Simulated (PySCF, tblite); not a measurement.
# Li₂Si: diradical character, part 2 of 3

tblite 0.8.0 and PySCF 2.14.0. Atoms count from 0. Earlier steps stand in the parts before.

### 10 Diradical character: PBE0/def2-TZVP, other SCF options, geometry of multiplicity 3

Job settings and geometry (Å):

```
{"job": {"kind": "bs", "xc": "PBE0", "basis": "def2-TZVP", "rks": true, "grid": 1, "scf": {"guess": "atom", "max_cycle": 76}}, "charge": 0, "high_spin_multiplicity": 3}
Si     0.007775     0.024303    -0.008293
Li    -2.376588    -0.007524    -0.024163
Li     2.391775    -0.021855     0.007349
```

With the program's defaults for keys left out, this is: PBE0/def2-TZVP high-spin, broken-symmetry and restricted single points, gas phase.

The log of the run:

```text
high-spin state, multiplicity 3
final grid: 16584 points
cycle   1  E = -304.2385768798  dE =  4.084e-02  |g| = 2.472e-01  |ddm| = 1.067e+00
cycle   2  E = -304.2074685415  dE =  3.111e-02  |g| = 2.962e-01  |ddm| = 1.014e+00
cycle   3  E = -304.3061029921  dE = -9.863e-02  |g| = 2.078e-02  |ddm| = 6.017e-01
cycle   4  E = -304.3064907658  dE = -3.878e-04  |g| = 3.483e-03  |ddm| = 4.225e-02
cycle   5  E = -304.3065087334  dE = -1.797e-05  |g| = 8.148e-04  |ddm| = 1.068e-02
cycle   6  E = -304.3065104308  dE = -1.697e-06  |g| = 4.116e-04  |ddm| = 2.514e-03
cycle   7  E = -304.3065110058  dE = -5.750e-07  |g| = 1.704e-04  |ddm| = 1.571e-03
cycle   8  E = -304.3065111985  dE = -1.927e-07  |g| = 4.178e-05  |ddm| = 1.324e-03
cycle   9  E = -304.3065112160  dE = -1.747e-08  |g| = 5.843e-06  |ddm| = 5.212e-04
cycle  10  E = -304.3065112162  dE = -2.381e-10  |g| = 1.283e-06  |ddm| = 5.721e-05
converged SCF energy = -304.3065112162

broken-symmetry state, M_S = 0, start: spins of the second site flipped
final grid: 16584 points
cycle   1  E = -304.2986764358  dE = -3.642e-03  |g| = 1.296e-02  |ddm| = 7.321e-02
cycle   2  E = -304.2988687617  dE = -1.923e-04  |g| = 8.188e-03  |ddm| = 2.978e-02
cycle   3  E = -304.2989211486  dE = -5.239e-05  |g| = 3.699e-03  |ddm| = 1.896e-02
cycle   4  E = -304.2989337455  dE = -1.260e-05  |g| = 3.413e-04  |ddm| = 5.221e-03
cycle   5  E = -304.2989339079  dE = -1.624e-07  |g| = 5.127e-05  |ddm| = 7.313e-04
cycle   6  E = -304.2989339175  dE = -9.640e-09  |g| = 8.557e-06  |ddm| = 2.755e-04
converged SCF energy = -304.2989339175

<S^2> high spin = 2.0078, broken symmetry = 1.0118
E(HS) - E(BS) = -1663.02 cm-1
J_noodleman = 1663.02 cm-1
J_unprojected = 831.51 cm-1
J_yamaguchi = 1669.81 cm-1

restricted closed-shell singlet
final grid: 16584 points
cycle   1  E = -304.1947025252  dE =  8.471e-02  |g| = 3.613e-01  |ddm| = 1.509e+00
cycle   2  E = -304.0117486998  dE =  1.830e-01  |g| = 5.834e-01  |ddm| = 1.858e+00
cycle   3  E = -304.2677124002  dE = -2.560e-01  |g| = 6.909e-02  |ddm| = 1.481e+00
cycle   4  E = -304.2715890551  dE = -3.877e-03  |g| = 1.125e-02  |ddm| = 1.986e-01
cycle   5  E = -304.2717288879  dE = -1.398e-04  |g| = 5.144e-03  |ddm| = 4.391e-02
cycle   6  E = -304.2717705682  dE = -4.168e-05  |g| = 1.750e-03  |ddm| = 2.034e-02
cycle   7  E = -304.2717817817  dE = -1.121e-05  |g| = 8.541e-04  |ddm| = 1.250e-02
cycle   8  E = -304.2717850633  dE = -3.282e-06  |g| = 1.613e-04  |ddm| = 9.121e-03
cycle   9  E = -304.2717851619  dE = -9.856e-08  |g| = 2.664e-05  |ddm| = 1.764e-03
cycle  10  E = -304.2717851626  dE = -7.474e-10  |g| = 1.189e-05  |ddm| = 1.401e-04
converged SCF energy = -304.2717851626
```

It took 1.7 s on 1 thread of Intel Xeon Platinum 8488C, shared host; peak memory 0.28 GiB.

Key values:

| quantity | value |
| --- | --- |
| J (Yamaguchi) | 1670 cm⁻¹ |
| low less high spin, projected | 9.6 kcal/mol |
| closed shell less high spin (no spin gap: the broken-symmetry state lies far lower) | 21.8 kcal/mol |

### 11 Diradical character: CASSCF and SC-NEVPT2/def2-TZVP, X2C (2,2) in acetonitrile, geometry of multiplicity 3

Job settings and geometry (Å):

```
{"job": {"kind": "cas", "basis": "def2-TZVP", "active": "magnetic", "x2c": true, "solvent": "acetonitrile"}, "charge": 0, "high_spin_multiplicity": 3}
Si     0.007775     0.024303    -0.008293
Li    -2.376588    -0.007524    -0.024163
Li     2.391775    -0.021855     0.007349
```

Level: CASSCF and SC-NEVPT2/def2-TZVP spin states, scalar X2C, IEF-PCM acetonitrile.

The log of the run:

```text
start orbitals: natural orbitals of the high-spin HF determinant (converged)
active space: 2 electrons in 2 orbitals, 9 closed; orbitals optimised for multiplicities 3 1
macro   0  E = -304.3395525995  dE =  0.000e+00  |g| = 5.949e-02
macro   1  E = -304.3404690483  dE = -9.164e-04  |g| = 1.568e-02
macro   2  E = -304.3405569448  dE = -8.790e-05  |g| = 4.740e-03
macro   3  E = -304.3405642861  dE = -7.341e-06  |g| = 2.282e-03
macro   4  E = -304.3405659442  dE = -1.658e-06  |g| = 5.783e-04
macro   5  E = -304.3405659920  dE = -4.778e-08  |g| = 1.760e-04
CASSCF converged, mean energy = -304.3405659920
2S+1 = 3  root 0  E(CAS) = -304.35535981  E(NEVPT2) = -304.51755369  occupations 1.000 1.000
2S+1 = 1  root 0  E(CAS) = -304.32577217  E(NEVPT2) = -304.49354218  occupations 1.000 1.000
2S+1 = 1  root 1  E(CAS) = -304.32202469  E(NEVPT2) = -304.49225071  occupations 1.000 1.000
2S+1 = 1  root 2  E(CAS) = -304.29243705  E(NEVPT2) = -304.46300768  occupations 1.000 1.000
D(spin-spin) = 0.1199 cm-1, E/D = 0.000
D(spin-orbit) = 0.6481 cm-1, D(total) = 0.7680 cm-1, E/D = 0.000
```

It took 0.8 s on 1 thread of Intel Xeon Platinum 8488C, shared host; peak memory 0.29 GiB.

The solvent's field is frozen at that of the high-spin determinant; only differences between these total energies have meaning.

From this job:

| quantity | value |
| --- | --- |
| J (CASSCF) | 3247 cm⁻¹ |
| J (NEVPT2) | 2635 cm⁻¹ |
| low less high spin (NEVPT2) | 15.1 kcal/mol |
| diradical index y0 | 1.00 |
| zero-field D | 0.768 cm⁻¹ |

### 12 Diradical character: CASSCF and SC-NEVPT2/def2-TZVP (2,2), geometry of multiplicity 1

Job settings and geometry (Å):

```
{"job": {"kind": "cas", "basis": "def2-TZVP", "active": "magnetic"}, "charge": 0, "high_spin_multiplicity": 3}
Si     0.007754     0.023676    -0.008298
Li    -2.375838    -0.007205    -0.024171
Li     2.391046    -0.021547     0.007362
```

Method: CASSCF and SC-NEVPT2/def2-TZVP spin states, gas phase.

The log of the run:

```text
start orbitals: natural orbitals of the high-spin HF determinant (converged)
active space: 2 electrons in 2 orbitals, 9 closed; orbitals optimised for multiplicities 3 1
macro   0  E = -303.7641324232  dE =  0.000e+00  |g| = 5.847e-02
macro   1  E = -303.7651253303  dE = -9.929e-04  |g| = 1.760e-02
macro   2  E = -303.7652681522  dE = -1.428e-04  |g| = 7.201e-03
macro   3  E = -303.7652888032  dE = -2.065e-05  |g| = 3.879e-03
macro   4  E = -303.7652941704  dE = -5.367e-06  |g| = 1.031e-03
macro   5  E = -303.7652944051  dE = -2.348e-07  |g| = 3.562e-04
macro   6  E = -303.7652944398  dE = -3.468e-08  |g| = 8.331e-05
CASSCF converged, mean energy = -303.7652944398
2S+1 = 3  root 0  E(CAS) = -303.77937357  E(NEVPT2) = -303.94216835  occupations 1.000 1.000
2S+1 = 1  root 0  E(CAS) = -303.75121531  E(NEVPT2) = -303.91942196  occupations 1.001 0.999
2S+1 = 1  root 1  E(CAS) = -303.74776806  E(NEVPT2) = -303.91828933  occupations 1.001 0.999
2S+1 = 1  root 2  E(CAS) = -303.71960979  E(NEVPT2) = -303.89136441  occupations 1.001 0.999
D(spin-spin) = 0.1137 cm-1, E/D = 0.000
D(spin-orbit) = 0.6994 cm-1, D(total) = 0.8131 cm-1, E/D = 0.000
```

Run time: 0.9 s. Hardware: 1 thread of Intel Xeon Platinum 8488C, shared host; peak memory 0.29 GiB.

From this job:

| quantity | value |
| --- | --- |
| J (CASSCF) | 3090 cm⁻¹ |
| J (NEVPT2) | 2496 cm⁻¹ |
| low less high spin (NEVPT2) | 14.3 kcal/mol |
| diradical index y0 | 1.00 |
| zero-field D | 0.813 cm⁻¹ |

### 13 Diradical character: CASSCF and SC-NEVPT2/def2-TZVP (4,4), geometry of multiplicity 1

Job settings and geometry (Å):

```
{"job": {"kind": "cas", "basis": "def2-TZVP", "active": "natural", "max": 4, "thr": 0.006, "orbitals": "low"}, "charge": 0, "high_spin_multiplicity": 3}
Si     0.007754     0.023676    -0.008298
Li    -2.375838    -0.007205    -0.024171
Li     2.391046    -0.021547     0.007362
```

Method: CASSCF and SC-NEVPT2/def2-TZVP spin states, gas phase.

The log of the run:

```text
start orbitals: natural orbitals of the high-spin HF determinant (converged)
active space: 4 electrons in 4 orbitals, 8 closed; orbitals optimised for multiplicities 1
macro   0  E = -303.7493292431  dE =  0.000e+00  |g| = 1.091e-01
macro   1  E = -303.7524827929  dE = -3.154e-03  |g| = 2.690e-02
macro   2  E = -303.7528004135  dE = -3.176e-04  |g| = 1.154e-02
macro   3  E = -303.7528884475  dE = -8.803e-05  |g| = 7.147e-03
macro   4  E = -303.7529466405  dE = -5.819e-05  |g| = 3.687e-03
macro   5  E = -303.7529858812  dE = -3.924e-05  |g| = 5.213e-03
macro   6  E = -303.7530532117  dE = -6.733e-05  |g| = 8.120e-03
macro   7  E = -303.7531034902  dE = -5.028e-05  |g| = 6.907e-03
macro   8  E = -303.7531343541  dE = -3.086e-05  |g| = 2.711e-03
macro   9  E = -303.7531471448  dE = -1.279e-05  |g| = 1.469e-03
macro  10  E = -303.7531670119  dE = -1.987e-05  |g| = 4.564e-03
macro  11  E = -303.7532429240  dE = -7.591e-05  |g| = 1.430e-02
macro  12  E = -303.7532944763  dE = -5.155e-05  |g| = 4.362e-02
macro  13  E = -303.7540802863  dE = -7.858e-04  |g| = 1.741e-02
macro  14  E = -303.7548019844  dE = -7.217e-04  |g| = 1.762e-02
macro  15  E = -303.7554167858  dE = -6.148e-04  |g| = 3.109e-02
macro  16  E = -303.7559294732  dE = -5.127e-04  |g| = 3.798e-02
macro  17  E = -303.7565626891  dE = -6.332e-04  |g| = 2.004e-02
macro  18  E = -303.7570481580  dE = -4.855e-04  |g| = 1.327e-02
macro  19  E = -303.7570388594  step rejected
macro  20  E = -303.7570926993  dE = -4.454e-05  |g| = 1.009e-02
macro  21  E = -303.7571448089  dE = -5.211e-05  |g| = 3.913e-03
macro  22  E = -303.7571689971  dE = -2.419e-05  |g| = 3.737e-03
macro  23  E = -303.7571788568  dE = -9.860e-06  |g| = 3.847e-03
macro  24  E = -303.7571849605  dE = -6.104e-06  |g| = 2.461e-03
macro  25  E = -303.7571866758  dE = -1.715e-06  |g| = 2.898e-03
macro  26  E = -303.7571896887  dE = -3.013e-06  |g| = 2.048e-03
macro  27  E = -303.7571907595  dE = -1.071e-06  |g| = 7.905e-04
macro  28  E = -303.7571912047  dE = -4.452e-07  |g| = 2.432e-04
macro  29  E = -303.7571919366  dE = -7.319e-07  |g| = 7.298e-04
macro  30  E = -303.7571922351  dE = -2.986e-07  |g| = 6.249e-04
macro  31  E = -303.7571924254  dE = -1.903e-07  |g| = 1.890e-04
macro  32  E = -303.7571924897  dE = -6.430e-08  |g| = 1.143e-04
CASSCF converged, mean energy = -303.7571924897
2S+1 = 3  root 0  E(CAS) = -303.78203222  E(NEVPT2) = -303.94231920  occupations 1.993 1.000 1.000 0.008
2S+1 = 3  root 1  E(CAS) = -303.53005839  E(NEVPT2) = -303.72382479  occupations 1.477 1.227 1.000 0.296
2S+1 = 1  root 0  E(CAS) = -303.75719249  E(NEVPT2) = -303.91776421  occupations 1.993 1.326 0.666 0.015
2S+1 = 1  root 1  E(CAS) = -303.75020428  E(NEVPT2) = -303.91714297  occupations 1.992 1.000 1.000 0.008
2S+1 = 1  root 2  E(CAS) = -303.73629629  E(NEVPT2) = -303.89586726  occupations 1.960 1.352 0.677 0.012
D(spin-spin) = 0.1150 cm-1, E/D = 0.036
D(spin-orbit) = 0.7430 cm-1, D(total) = 0.8580 cm-1, E/D = 0.005
```

It took 1 s on 1 thread of Intel Xeon Platinum 8488C, shared host; peak memory 0.29 GiB.

J and the spin gap of this run are not to be taken as properties: the orbitals were optimised for multiplicity 1 alone, so the other state lies too high.

### 14 Diradical character: HF/def2-TZVP, geometry of multiplicity 1

Job settings and geometry (Å):

```
{"job": {"kind": "bs", "xc": "HF", "basis": "def2-TZVP", "rks": true, "grid": 1}, "charge": 0, "high_spin_multiplicity": 3}
Si     0.007754     0.023676    -0.008298
Li    -2.375838    -0.007205    -0.024171
Li     2.391046    -0.021547     0.007362
```

Level: HF/def2-TZVP high-spin, broken-symmetry and restricted single points, gas phase.

The log of the run:

```text
high-spin state, multiplicity 3
final grid: 33624 points
cycle   1  E = -303.7728996974  dE = -1.474e-01  |g| = 9.331e-02  |ddm| = 9.292e-01
cycle   2  E = -303.7822470432  dE = -9.347e-03  |g| = 2.983e-02  |ddm| = 1.814e-01
cycle   3  E = -303.7842015357  dE = -1.954e-03  |g| = 9.875e-03  |ddm| = 8.354e-02
cycle   4  E = -303.7844420581  dE = -2.405e-04  |g| = 2.639e-03  |ddm| = 3.551e-02
cycle   5  E = -303.7844607276  dE = -1.867e-05  |g| = 1.113e-03  |ddm| = 8.266e-03
cycle   6  E = -303.7844668410  dE = -6.113e-06  |g| = 6.167e-04  |ddm| = 5.416e-03
cycle   7  E = -303.7844700918  dE = -3.251e-06  |g| = 4.730e-04  |ddm| = 4.005e-03
cycle   8  E = -303.7844734836  dE = -3.392e-06  |g| = 1.968e-04  |ddm| = 7.041e-03
cycle   9  E = -303.7844738713  dE = -3.877e-07  |g| = 3.400e-05  |ddm| = 2.910e-03
cycle  10  E = -303.7844738767  dE = -5.359e-09  |g| = 1.356e-05  |ddm| = 2.015e-04
converged SCF energy = -303.7844738767

broken-symmetry state, M_S = 0, start: spins of the second site flipped
final grid: 16584 points
cycle   1  E = -303.7722895394  dE = -8.157e-03  |g| = 3.096e-02  |ddm| = 8.505e-02
cycle   2  E = -303.7735783917  dE = -1.289e-03  |g| = 1.299e-02  |ddm| = 3.372e-02
cycle   3  E = -303.7738485954  dE = -2.702e-04  |g| = 1.786e-03  |ddm| = 2.220e-02
cycle   4  E = -303.7738520878  dE = -3.492e-06  |g| = 6.222e-04  |ddm| = 2.406e-03
cycle   5  E = -303.7738533401  dE = -1.252e-06  |g| = 2.212e-04  |ddm| = 2.289e-03
cycle   6  E = -303.7738535820  dE = -2.419e-07  |g| = 7.365e-05  |ddm| = 1.221e-03
cycle   7  E = -303.7738536091  dE = -2.710e-08  |g| = 2.529e-05  |ddm| = 3.787e-04
cycle   8  E = -303.7738536131  dE = -4.042e-09  |g| = 8.619e-06  |ddm| = 1.543e-04
converged SCF energy = -303.7738536131

<S^2> high spin = 2.0192, broken symmetry = 1.0297
E(HS) - E(BS) = -2330.88 cm-1
J_noodleman = 2330.88 cm-1
J_unprojected = 1165.44 cm-1
J_yamaguchi = 2355.63 cm-1

restricted closed-shell singlet
final grid: 16584 points
cycle   1  E = -303.7362331011  dE = -3.703e-03  |g| = 2.062e-02  |ddm| = 1.296e-01
cycle   2  E = -303.7367696769  dE = -5.366e-04  |g| = 9.154e-03  |ddm| = 6.229e-02
cycle   3  E = -303.7369386027  dE = -1.689e-04  |g| = 4.740e-03  |ddm| = 3.524e-02
cycle   4  E = -303.7369911097  dE = -5.251e-05  |g| = 1.636e-03  |ddm| = 2.481e-02
cycle   5  E = -303.7369984965  dE = -7.387e-06  |g| = 4.080e-04  |ddm| = 1.059e-02
cycle   6  E = -303.7369987792  dE = -2.826e-07  |g| = 9.415e-05  |ddm| = 1.638e-03
cycle   7  E = -303.7369988018  dE = -2.261e-08  |g| = 1.238e-05  |ddm| = 5.356e-04
cycle   8  E = -303.7369988021  dE = -2.897e-10  |g| = 2.680e-06  |ddm| = 5.903e-05
converged SCF energy = -303.7369988021
```

Wall time 0.3 s (1 thread of Intel Xeon Platinum 8488C, shared host); peak memory 0.29 GiB.

In short:

| quantity | value |
| --- | --- |
| J (Yamaguchi) | 2356 cm⁻¹ |
| low less high spin, projected | 13.6 kcal/mol |
| closed shell less high spin (no spin gap: the broken-symmetry state lies far lower) | 29.8 kcal/mol |

### 15 Diradical character: PBE0/def2-TZVP, geometry of multiplicity 1

Job settings and geometry (Å):

```
{"job": {"kind": "bs", "xc": "PBE0", "basis": "def2-TZVP", "rks": true, "grid": 1}, "charge": 0, "high_spin_multiplicity": 3}
Si     0.007754     0.023676    -0.008298
Li    -2.375838    -0.007205    -0.024171
Li     2.391046    -0.021547     0.007362
```

Level: PBE0/def2-TZVP high-spin, broken-symmetry and restricted single points, gas phase.

The log of the run:

```text
high-spin state, multiplicity 3
final grid: 16584 points
cycle   1  E = -304.3063357944  dE = -7.196e-03  |g| = 1.388e-02  |ddm| = 1.487e-01
cycle   2  E = -304.3064621969  dE = -1.264e-04  |g| = 6.332e-03  |ddm| = 3.687e-02
cycle   3  E = -304.3064962105  dE = -3.401e-05  |g| = 3.838e-03  |ddm| = 1.916e-02
cycle   4  E = -304.3065102052  dE = -1.399e-05  |g| = 7.663e-04  |ddm| = 7.116e-03
cycle   5  E = -304.3065109499  dE = -7.447e-07  |g| = 1.594e-04  |ddm| = 1.807e-03
cycle   6  E = -304.3065110541  dE = -1.042e-07  |g| = 4.972e-05  |ddm| = 7.459e-04
cycle   7  E = -304.3065110752  dE = -2.110e-08  |g| = 2.057e-05  |ddm| = 4.425e-04
cycle   8  E = -304.3065110778  dE = -2.633e-09  |g| = 9.431e-06  |ddm| = 1.596e-04
converged SCF energy = -304.3065110778

broken-symmetry state, M_S = 0, start: spins of the second site flipped
final grid: 16584 points
cycle   1  E = -304.2986768824  dE = -3.642e-03  |g| = 1.296e-02  |ddm| = 7.320e-02
cycle   2  E = -304.2988692654  dE = -1.924e-04  |g| = 8.180e-03  |ddm| = 2.976e-02
cycle   3  E = -304.2989215308  dE = -5.227e-05  |g| = 3.700e-03  |ddm| = 1.895e-02
cycle   4  E = -304.2989341288  dE = -1.260e-05  |g| = 3.412e-04  |ddm| = 5.222e-03
cycle   5  E = -304.2989342910  dE = -1.622e-07  |g| = 5.125e-05  |ddm| = 7.310e-04
cycle   6  E = -304.2989343006  dE = -9.625e-09  |g| = 8.594e-06  |ddm| = 2.754e-04
converged SCF energy = -304.2989343006

<S^2> high spin = 2.0077, broken symmetry = 1.0118
E(HS) - E(BS) = -1662.91 cm-1
J_noodleman = 1662.91 cm-1
J_unprojected = 831.46 cm-1
J_yamaguchi = 1669.72 cm-1

restricted closed-shell singlet
final grid: 16584 points
cycle   1  E = -304.2712135733  dE = -3.042e-03  |g| = 3.003e-02  |ddm| = 1.882e-01
cycle   2  E = -304.2712060264  dE =  7.547e-06  |g| = 3.486e-02  |ddm| = 1.233e-01
cycle   3  E = -304.2717805872  dE = -5.746e-04  |g| = 1.786e-03  |ddm| = 5.778e-02
cycle   4  E = -304.2717841235  dE = -3.536e-06  |g| = 6.956e-04  |ddm| = 6.105e-03
cycle   5  E = -304.2717847476  dE = -6.241e-07  |g| = 8.510e-05  |ddm| = 2.816e-03
cycle   6  E = -304.2717847589  dE = -1.125e-08  |g| = 1.639e-05  |ddm| = 4.419e-04
cycle   7  E = -304.2717847591  dE = -2.087e-10  |g| = 5.597e-06  |ddm| = 4.806e-05
converged SCF energy = -304.2717847591
```

Run time: 2.5 s. Hardware: 1 thread of Intel Xeon Platinum 8488C, shared host; peak memory 0.29 GiB.

In short:

| quantity | value |
| --- | --- |
| J (Yamaguchi) | 1670 cm⁻¹ |
| low less high spin, projected | 9.6 kcal/mol |
| closed shell less high spin (no spin gap: the broken-symmetry state lies far lower) | 21.8 kcal/mol |

### 16 Diradical character: TPSSh/def2-TZVP, geometry of multiplicity 1

Job settings and geometry (Å):

```
{"job": {"kind": "bs", "xc": "TPSSh", "basis": "def2-TZVP", "rks": true, "grid": 2}, "charge": 0, "high_spin_multiplicity": 3}
Si     0.007754     0.023676    -0.008298
Li    -2.375838    -0.007205    -0.024171
Li     2.391046    -0.021547     0.007362
```

With the program's defaults for keys left out, this is: TPSSh/def2-TZVP high-spin, broken-symmetry and restricted single points, gas phase.

The log of the run:

```text
high-spin state, multiplicity 3
final grid: 33624 points
cycle   1  E = -304.4879916969  dE = -6.017e-03  |g| = 1.074e-02  |ddm| = 1.578e-01
cycle   2  E = -304.4880439834  dE = -5.229e-05  |g| = 6.349e-03  |ddm| = 3.612e-02
cycle   3  E = -304.4880778458  dE = -3.386e-05  |g| = 4.090e-03  |ddm| = 1.949e-02
cycle   4  E = -304.4880933983  dE = -1.555e-05  |g| = 6.205e-04  |ddm| = 7.729e-03
cycle   5  E = -304.4880937601  dE = -3.618e-07  |g| = 8.617e-05  |ddm| = 1.368e-03
cycle   6  E = -304.4880937883  dE = -2.818e-08  |g| = 3.191e-05  |ddm| = 4.487e-04
cycle   7  E = -304.4880937908  dE = -2.554e-09  |g| = 1.720e-05  |ddm| = 1.296e-04
converged SCF energy = -304.4880937908

broken-symmetry state, M_S = 0, start: spins of the second site flipped
final grid: 33624 points
cycle   1  E = -304.4804992630  dE = -4.019e-03  |g| = 1.332e-02  |ddm| = 8.012e-02
cycle   2  E = -304.4806184189  dE = -1.192e-04  |g| = 1.182e-02  |ddm| = 3.904e-02
cycle   3  E = -304.4807467691  dE = -1.284e-04  |g| = 3.432e-03  |ddm| = 2.567e-02
cycle   4  E = -304.4807584464  dE = -1.168e-05  |g| = 4.728e-04  |ddm| = 4.850e-03
cycle   5  E = -304.4807587348  dE = -2.883e-07  |g| = 4.359e-05  |ddm| = 1.002e-03
cycle   6  E = -304.4807587393  dE = -4.507e-09  |g| = 8.103e-06  |ddm| = 1.968e-04
converged SCF energy = -304.4807587393

<S^2> high spin = 2.0081, broken symmetry = 1.0130
E(HS) - E(BS) = -1609.86 cm-1
J_noodleman = 1609.86 cm-1
J_unprojected = 804.93 cm-1
J_yamaguchi = 1617.77 cm-1

restricted closed-shell singlet
final grid: 33624 points
cycle   1  E = -304.4532338926  dE = -2.942e-03  |g| = 3.881e-02  |ddm| = 2.232e-01
cycle   2  E = -304.4525701381  dE =  6.638e-04  |g| = 5.581e-02  |ddm| = 1.762e-01
cycle   3  E = -304.4541566053  dE = -1.586e-03  |g| = 2.546e-03  |ddm| = 9.422e-02
cycle   4  E = -304.4541605225  dE = -3.917e-06  |g| = 6.466e-04  |ddm| = 6.422e-03
cycle   5  E = -304.4541608279  dE = -3.054e-07  |g| = 5.830e-05  |ddm| = 1.613e-03
cycle   6  E = -304.4541608306  dE = -2.705e-09  |g| = 1.383e-05  |ddm| = 2.428e-04
converged SCF energy = -304.4541608306
```

Wall time 5.1 s (1 thread of Intel Xeon Platinum 8488C, shared host); peak memory 0.29 GiB.

Key values:

| quantity | value |
| --- | --- |
| J (Yamaguchi) | 1618 cm⁻¹ |
| low less high spin, projected | 9.3 kcal/mol |
| closed shell less high spin (no spin gap: the broken-symmetry state lies far lower) | 21.3 kcal/mol |

(Continued in part 3 of 3.)
